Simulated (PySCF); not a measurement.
Isomers of C5H9N. Computed with TDDFT wB97X-D/def2-SVPD, vertical, gas phase, core orbitals frozen in the response (PySCF 2.14.0, density-fitted response routines). Geometries: GFN2-xTB; one conformer of each isolated species. Triplets are in the Tamm–Dancoff approximation.

Task: Rank by computed S1–T1 gap, highest first.
A. `C(C(N=C)=C)C`
B. `C1C[C@@H](C)C=N1`
C. `[C-]#[N+]C(C)(C)C`
D. `C/C=C/N=C/C`
E. `C=CN1CCC1`

Result: C (2.04 eV), E (1.64 eV), D (1.34 eV), A (0.93 eV), B (0.78 eV).

| SMILES | S1−T1 (eV) | S1 (eV) | T1 (eV) | S1 mainly | T1 mainly | f(S1) |
| --- | --- | --- | --- | --- | --- | --- |
| [C-]#[N+]C(C)(C)C | 2.04 | 8.14 | 6.10 | H-2/H-1→L+1/L+2 (≥72%) | H→L+1/L+2 (≥93%) | 0.000 |
| C=CN1CCC1 | 1.64 | 5.74 | 4.09 | H→L (76%) | H→L+1 (63%) | 0.093 |
| C/C=C/N=C/C | 1.34 | 4.78 | 3.44 | H-1→L (98%) | H→L (93%) | 0.000 |
| C=NC(=C)CC | 0.93 | 4.43 | 3.49 | H→L (78%) | H→L (91%) | 0.036 |
| C[C@H]1C=NCC1 | 0.78 | 5.43 | 4.66 | H→L (89%) | H→L (86%) | 0.002 |

H and L stand for HOMO and LUMO. A slash joins orbitals within 0.01 eV of each other, whose weights are summed (≥ marks a lower bound). For `C=CN1CCC1` and `C/C=C/N=C/C` the leading configurations of S1 and T1 differ. Singlets come from full response and triplets from the Tamm–Dancoff approximation.

Timing: 5 timed runs behind this (TDDFT wB97X-D/def2-SVPD; inputs of 15 atoms) took 27 to 35 s of wall time each (median 30 s), on one thread of Arm Neoverse V1 (where recorded). Some hosts were shared, so the times are rough.
